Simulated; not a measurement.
# One shape, several levels: [AlH4]− (SMILES [AlH4-])

Wanted: a comparison of 6 runs (CAM-B3LYP/6-31G, HSE06/3-21G, HSE06/6-31G, PBE0/6-31G, BCCD(T)/3-21G, CCSD(T)/3-21G) of [AlH4]−. 

The results are computed with an electronic-structure code.

2 further runs of the same task are left out: 2 set aside as unsound or not needed.

## 1. Starting point

[AlH4]−: 5 atoms, total charge -1, spin state singlet. As SMILES, `[AlH4-]`. The H2–Al1 distance was set to 3.255 Å, away from the relaxed value. At this shape a bond of the SMILES string is far longer than usual.

Bond lengths: Al1–H3 1.628 Å, Al1–H4 1.628 Å, Al1–H5 1.627 Å. Angles: H3–Al1–H4 109.5°, H3–Al1–H5 109.4°, H4–Al1–H5 109.6°.

## 2. A single-point energy at CAM-B3LYP/6-31G (run 1)

Input file in.yaml:

```yaml
crystal:
  periodic: [false, false, false]
  atoms:
    - {symbol: Al, position_ang: [-1.443548, 0.504389, -0.558569]}
    - {symbol: H, position_ang: [1.443510, -0.504270, 0.556410]}
    - {symbol: H, position_ang: [-2.626498, -0.100171, 0.381641]}
    - {symbol: H, position_ang: [-1.647368, -0.012801, -2.088199]}
    - {symbol: H, position_ang: [-1.500198, 2.130179, -0.521239]}
basis:
  gaussian: {orbitals: 6-31G}
total_charge: -1
hamiltonian: {xc: {name: CAM-B3LYP}}
accuracy: high
```

Run with:

```console
$ dft run in.yaml --threads 1 --pin off --max-ram 2610MiB --events-out events.jsonl --progress --plain --runs-dir runs
```

Standard output:

```text
Warning: RAYON_NUM_THREADS=1 ignored (pool sized by the plan → 1); use --threads N
Functional definition: CAM-B3LYP
  name "CAM-B3LYP"
  parameter alpha = 0.19
  parameter beta = 0.46
  parameter omega = 0.33/bohr
  parameter ac = 0.81
  exchange = (1 - alpha - beta)*b88_x + beta*b88_x_sr(omega) + alpha*exact_x + beta*exact_x_lr(omega)
  correlation = (1 - ac)*vwn5_c + ac*lyp_c
473 factors; integrals over basis functions are off by at most 3.8e-9 eV
229 factors; integrals over basis functions are off by at most 1.6e-9 eV
mean field evaluation 1: about -6657.1987 eV, gradient 1.3e1 eV
mean field evaluation 2: about -6657.2836 eV, gradient 1.3e1 eV
mean field evaluation 4: about -6658.6680 eV, gradient 1.4e-1 eV
mean field evaluation 8: about -6658.6652 eV, gradient 4.8e-4 eV
mean field -6658.66523545 eV, -244.7014339973 hartree, gradient 7.7e-8 eV, S^2 0.000000; 0 other end points of the search recorded, 0 dependent functions left out
reference -6658.66525523 eV, -244.7014347244 hartree; 9, 9 occupied and 12, 12 virtual orbitals, 473 factors
Total energy: -6658.66525523 eV, -244.7014347244 hartree
```

Run time: 1.1 s. Hardware: 1 thread of Arm Neoverse V1, shared host; peak memory 0.092 GiB.

## 3. The energy at HSE06/3-21G (run 2)

Input file molecule.yaml:

```yaml
crystal:
  periodic: [false, false, false]
  atoms:
    - symbol: Al
      position_ang: [-1.443548, 0.504389, -0.558569]
    - symbol: H
      position_ang: [1.443510, -0.504270, 0.556410]
    - symbol: H
      position_ang: [-2.626498, -0.100171, 0.381641]
    - symbol: H
      position_ang: [-1.647368, -0.012801, -2.088199]
    - symbol: H
      position_ang: [-1.500198, 2.130179, -0.521239]
basis:
  gaussian:
    orbitals: 3-21G.json
total_charge: -1
hamiltonian:
  xc: hse06
accuracy: high
```

The basis set 3-21G is read from a file made from the Basis Set Exchange's data (not shown).

Run with:

```console
$ dft run molecule.yaml --threads 1 --pin off --max-ram 2610MiB --events-out events.jsonl --progress --plain --runs-dir runs
```

Standard output:

```text
Warning: RAYON_NUM_THREADS=1 ignored (pool sized by the plan → 1); use --threads N
Functional definition: HSE06
  name "HSE06"
  parameter a = 0.25
  parameter omega = 0.11/bohr
  exchange = pbe_x - a*pbe_x_sr(omega) + a*exact_x_sr(omega)
  correlation = pbe_c
411 factors; integrals over basis functions are off by at most 4.8e-9 eV
85 factors; integrals over basis functions are off by at most 9.3e-10 eV
mean field evaluation 1: about -6617.4315 eV, gradient 1.4e1 eV
mean field evaluation 2: about -6609.1660 eV, gradient 2.6e1 eV
mean field evaluation 4: about -6619.0944 eV, gradient 1.0e0 eV
mean field evaluation 8: about -6619.0942 eV, gradient 4.9e-2 eV
mean field evaluation 16: about -6619.0942 eV, gradient 7.4e-8 eV
mean field -6619.09420317 eV, -243.2472253832 hartree, gradient 4.2e-9 eV, S^2 0.000000; 0 other end points of the search recorded, 0 dependent functions left out
reference -6619.09420694 eV, -243.2472255218 hartree; 9, 9 occupied and 12, 12 virtual orbitals, 411 factors
Total energy: -6619.09420694 eV, -243.2472255218 hartree
```

Wall time 1.2 s (1 thread of Arm Neoverse V1, shared host); peak memory 0.091 GiB.

Runs 3 to 5 aren't shown in full; the table further down has their settings and results.

## 4. A single-point energy at CCSD(T)/3-21G (run 6)

Input file run.yaml:

```yaml
crystal:
  periodic: [false, false, false]
  atoms:
    - {symbol: Al, position_ang: [-1.443548, 0.504389, -0.558569]}
    - {symbol: H, position_ang: [1.443510, -0.504270, 0.556410]}
    - {symbol: H, position_ang: [-2.626498, -0.100171, 0.381641]}
    - {symbol: H, position_ang: [-1.647368, -0.012801, -2.088199]}
    - {symbol: H, position_ang: [-1.500198, 2.130179, -0.521239]}
basis:
  gaussian:
    orbitals: 3-21G.json
correlation:
  method: ccsd_t
  frozen_orbitals: {Al: 5, H: 0}
total_charge: -1
scf:
  omitted_lower_state_checks: [cluster_reference, increment]
accuracy: high
```

The basis set 3-21G is read from a file made from the Basis Set Exchange's data (not shown).

Run with:

```console
$ dft run run.yaml --threads 1 --pin off --max-ram 2610MiB --events-out events.jsonl --progress --plain --runs-dir runs
```

Standard output (excerpt; [...] marks lines left out):

```text
Warning: RAYON_NUM_THREADS=1 ignored (pool sized by the plan → 1); use --threads N
Functional definition: HF
  name "HF"
[...]
411 factors; integrals over basis functions are off by at most 4.8e-9 eV
[...]
mean field -6606.06476797 eV, -242.7684024715 hartree, gradient 5.0e-8 eV, S^2 0.000000; 0 other end points of the search recorded, 0 dependent functions left out; unrestricted orbitals would lower it
5 core orbitals not correlated: weight in the atoms' cores, before any rotation towards them, 1.000 or more for the frozen orbitals, at most 0.000 for the correlated occupied ones
reference -6606.06476797 eV, -242.7684024715 hartree; 4, 4 occupied and 12, 12 virtual orbitals, 411 factors
second order -1.66558518 eV of doubles, -0.00000000 eV of singles
cycle   1  -2.13330414 eV  change   -4.7e-1 eV  update   1.0e-1
[...]
cycle  23  -2.59522606 eV  change  -1.5e-10 eV  update  4.5e-10
perturbative correction -0.06134245 eV, -0.0022542934 hartree
Total energy: -6608.72133648 eV, -242.8660295634 hartree
Checks for a lower state left out: cluster_reference, increment
```

Wall time 0.18 s (1 thread of Arm Neoverse V1, shared host).

## 5. All runs side by side

```
run            level  frozen core orbitals  energy (Eh)  wall time
  1  CAM-B3LYP/6-31G                     –  -244.701435      1.1 s
  2      HSE06/3-21G                     –  -243.247226      1.2 s
  3      HSE06/6-31G                     –  -244.575727      1.3 s
  4       PBE0/6-31G                     –  -244.582551      1.1 s
  5    BCCD(T)/3-21G                     5  -242.865851     0.22 s
  6    CCSD(T)/3-21G                     5  -242.866030     0.18 s
```

## 6. Summary of results

| quantity | value |
| --- | --- |
| run 6: total energy | -242.86603 Eh |
| run 6: correlation energy (5 core orbitals frozen) | -97.6 mEh |
| run 6: (T) correction | -2.25 mEh |
| run 6: T1 diagnostic | 0.053 |

In words: Totals of different functionals can't be ranked against each other. In run 6 the T1 diagnostic is large, so a single reference may not serve. In runs 5, 6 the log says that unrestricted orbitals would lower the reference, so the values rest on an unstable closed-shell determinant (other closed-shell runs at this shape may share the fault). All runs together took 5.1 s, the longest 1.3 s.
